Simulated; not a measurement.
Tetragonal perovskite BaTiO3, treated with PBEsol (PAW).

Settings: plane-wave cutoff 500 eV, 8×8×8 k mesh, gaussian smearing 0.02 eV, no spin polarisation, scalar-relativistic PAW data made under PBE.

Cell (relaxed at this level):

```xyz
5
Lattice="3.9556 0.0000 0.0000 0.0000 3.9556 0.0000 0.0000 0.0000 4.0441" Properties=species:S:1:pos:R:3 pbc="T T T"
Ba     0.0000     0.0000     0.0134
Ti     1.9778     1.9778     2.0970
O      1.9778     1.9778     3.9373
O      0.0000     1.9778     1.9584
O      1.9778     0.0000     1.9584
```

Q: Predict the band gap.

A: 
- band gap: 1.85 eV (on the SCF k mesh)

Spin–orbit coupling is not included.

The computed numbers hold no vibrational or temperature effects.

The program is a code for electronic structure.
